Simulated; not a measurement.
## Nudged elastic band run: AlClH$_{3}$

input.yaml

```yaml
crystal:
  periodic: [false, false, false]
  atoms:
    - { symbol: Al, position_ang: [0.006631, 0.0, -0.095985] }
    - { symbol: H, position_ang: [0.072134, 0.0, 1.507904] }
    - { symbol: Cl, position_ang: [1.843379, 0.0, -1.152827] }
    - { symbol: H, position_ang: [-1.333517, 0.0, -0.954938] }
    - { symbol: H, position_ang: [-0.008427, 0.0, 3.380847] }
magnetization:
  spin_polarized: true
  initial_magnetization: 1
basis:
  gaussian: { orbitals: def2-SVP }
hamiltonian:
  xc: pbe
  dispersion: d4
neb:
  order_check: false
  images: 5
  f_tol: 0.05
  max_iterations: 60
  final_atoms:
    - { symbol: Al, position_ang: [0.0161423, 0.0, -0.52670535] }
    - { symbol: H, position_ang: [0.02728535, 0.0, 2.73482764] }
    - { symbol: Cl, position_ang: [1.86693753, 0.0, -1.59098204] }
    - { symbol: H, position_ang: [-1.32805244, 0.0, -1.43751025] }
    - { symbol: H, position_ang: [-0.00211273, 0.0, 3.505371] }
  initial_path:
    images:
      - { positions_ang: [[0.006631, 0.0, -0.095985], [0.072134, 0.0, 1.507904], [1.843379, 0.0, -1.152827], [-1.333517, 0.0, -0.954938], [-0.008427, 0.0, 3.380847]] }
      - { positions_ang: [[0.00413978, 0.0, -0.06392901], [0.04875535, 0.0, 1.60866292], [1.87178768, 0.0, -1.14116686], [-1.34003305, 0.0, -0.89585724], [-0.00444976, 0.0, 3.17729119]] }
      - { positions_ang: [[0.00164857, 0.0, -0.03187301], [0.0253767, 0.0, 1.70942183], [1.90019636, 0.0, -1.12950671], [-1.34654911, 0.0, -0.83677649], [-0.00047252, 0.0, 2.97373538]] }
      - { positions_ang: [[-0.00084265, 0.0, 0.00018298], [0.00199805, 0.0, 1.81018075], [1.92860503, 0.0, -1.11784657], [-1.35306516, 0.0, -0.77769573], [0.00350473, 0.0, 2.77017957]] }
      - { positions_ang: [[0.004819, 0.0, -0.17544646], [0.01042715, 0.0, 2.11839638], [1.9080492, 0.0, -1.27555839], [-1.34472759, 0.0, -0.9976339], [0.00163224, 0.0, 3.01524338]] }
      - { positions_ang: [[0.01048065, 0.0, -0.35107591], [0.01885625, 0.0, 2.42661201], [1.88749336, 0.0, -1.43327022], [-1.33639001, 0.0, -1.21757208], [-0.00024025, 0.0, 3.26030719]] }
      - { positions_ang: [[0.0161423, 0.0, -0.52670535], [0.02728535, 0.0, 2.73482764], [1.86693753, 0.0, -1.59098204], [-1.32805244, 0.0, -1.43751025], [-0.00211273, 0.0, 3.505371]] }
```

Command:

```bash
$ dft run input.yaml --threads 1 --pin off --max-ram 2048MiB --backend cpu --events-out ev --progress --plain --runs-dir out
```

Output, in part (warnings, iteration lines, the closing report on the highest movable image, with atoms numbered from 0):

```
NEB end point (image 0): max|allowed force component| = 5.311e-3 eV/Å (the criterion of neb.relax_end_points is 1.000e-2)
NEB end point (image 6): max|allowed force component| = 6.162e-3 eV/Å (the criterion of neb.relax_end_points is 1.000e-2)
NEB iter   1: max|band force component| = 2.021e0 eV/Å  barrier→ = 0.0048 eV  barrier← = 0.9287 eV  Δτ_max = 0.2000 Å  (236 SCF iters)
NEB iter   2: max|band force component| = 1.473e0 eV/Å  barrier→ = 0.0000 eV  barrier← = 0.9240 eV  Δτ_max = 0.2000 Å  (146 SCF iters)
NEB iter   3: max|band force component| = 1.340e1 eV/Å  barrier→ = 0.5023 eV  barrier← = 1.4262 eV  Δτ_max = 0.0996 Å  (146 SCF iters)
NEB iter   4: max|band force component| = 3.372e0 eV/Å  barrier→ = 0.0000 eV  barrier← = 0.9240 eV  Δτ_max = 0.1832 Å  (142 SCF iters)
NEB iter   5: max|band force component| = 1.575e0 eV/Å  barrier→ = 0.0000 eV  barrier← = 0.9240 eV  Δτ_max = 0.1598 Å  (139 SCF iters)
NEB iter   6: max|band force component| = 3.594e-1 eV/Å  barrier→ = -0.0426 eV  barrier← = 0.8814 eV  CI = image 1  Δτ_max = 0.0809 Å  (139 SCF iters)
NEB iter   7: max|band force component| = 2.601e-1 eV/Å  barrier→ = -0.0114 eV  barrier← = 0.9126 eV  CI = image 1  Δτ_max = 0.0612 Å  (143 SCF iters)
NEB iter   8: max|band force component| = 9.428e-2 eV/Å  barrier→ = -0.0066 eV  barrier← = 0.9174 eV  CI = image 1  Δτ_max = 0.0246 Å  (140 SCF iters)
NEB iter   9: max|band force component| = 5.773e-2 eV/Å  barrier→ = -0.0046 eV  barrier← = 0.9193 eV  CI = image 1  Δτ_max = 0.0225 Å  (140 SCF iters)
NEB iter  10: max|band force component| = 3.971e-2 eV/Å  barrier→ = -0.0034 eV  barrier← = 0.9206 eV  CI = image 1  Δτ_max = 0.0000 Å  (264 SCF iters)
Total energy: -19151.92771183 eV, -703.8203617668 hartree
Atom 0 at    -0.003724    -0.000000    -0.069576 Å, force     0.000273     0.000000    -0.016411 eV/Å
Atom 1 at     0.041766    -0.000000     1.544600 Å, force     0.001564     0.000000     0.054382 eV/Å
Atom 2 at     1.844890     0.000000    -1.105840 Å, force     0.000179    -0.000000     0.008710 eV/Å
Atom 3 at    -1.334329     0.000000    -0.943804 Å, force    -0.004892    -0.000000     0.000540 eV/Å
Atom 4 at     0.031596     0.000000     3.259622 Å, force     0.002875    -0.000000    -0.047220 eV/Å
Dipole moment:    -0.195781    -0.000000     0.043180 e Å
```

The run converged. The highest image is an end point: on this band no image between the ends rises above it. A vibrational analysis next to that end finds imaginary modes (394i cm⁻¹), so it isn't a minimum.

Final band (atoms are numbered from 1 in the order of the input):

```
image  path coordinate (Å)  energy (eV)  Al1–H2 (Å)  H2–H5 (Å)
    0                 0.00        0.000        1.61       1.87
    1                 0.15       -0.003        1.61       1.72
    2                 0.52       -0.189        1.82       1.19
    3                 0.90       -0.801        2.27       0.80
    4                 1.28       -0.886        2.61       0.78
    5                 1.65       -0.917        2.95       0.77
    6                 2.03       -0.924        3.26       0.77
```

The run took 75 s on 1 thread of Arm Neoverse V2, with other jobs on the host, peak memory 0.11 GiB.
